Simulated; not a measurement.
Task: Name a neutral molecule of C, N, O and H with LUMO energy (ωB97M-V/def2-TZVPP) between 1.55 and 1.85 eV and HOMO–LUMO gap (ωB97M-V/def2-TZVPP) between 11.75 and 12.05 eV (PBE0-D4/def2-TZVP geometry).

Result: `c1cnoc1` (1.72 eV, 11.77 eV). Other molecules can fit too; these were computed, each in one conformer that needn't be the lowest.

Wall times of runs on this molecule (8 atoms): PBE0-D4/def2-TZVPP single point, 1.2 s; PBE0-D4/def2-TZVP vibrational analysis, 50 s. They ran on 4 threads of Arm Neoverse V2. The hosts were shared, and the program was a development build.
